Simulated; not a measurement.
Basis-set extrapolation for C5H8, SMILES `C=C/C=C\C` (PBE0-D4/def2-TZVP geometry, frozen core). Multiplicity 1, RHF reference.

```tsv
	def2-TZVPP	def2-QZVPP
HF	-194.032525	-194.041378
MP2 correlation	-0.823354	-0.875227
CCSD(T) correlation	-0.908196	not run
```

Energies in hartree. Use E(X) = E(∞) + A·exp(−7.88·√X) for Hartree–Fock and E(X) = E(∞) + B·X^(−2.97) for correlation, with X = 3 and 4, and add CCSD(T) minus MP2 of the smaller set to the MP2 limit.

Question: What is the CCSD(T) energy at the basis-set limit?

Answer: HF limit: -194.041378 + (-0.008853) × 0.13774 = -194.04260. MP2 limit: -0.875227 + (-0.051873) × 0.74074 = -0.91365. Higher-order term: -0.908196 − (-0.823354) = -0.08484. Total: -195.04109 hartree, 2.73 eV below CCSD(T)/def2-TZVPP.

Wall times of runs on this molecule (13 atoms): PBE0-D4/def2-TZVPP single point, 2.1 s; CCSD(T)/def2-TZVPP single point, 2.5 min. They ran on 4 threads of Arm Neoverse V2. The hosts were shared, and the program was a development build.
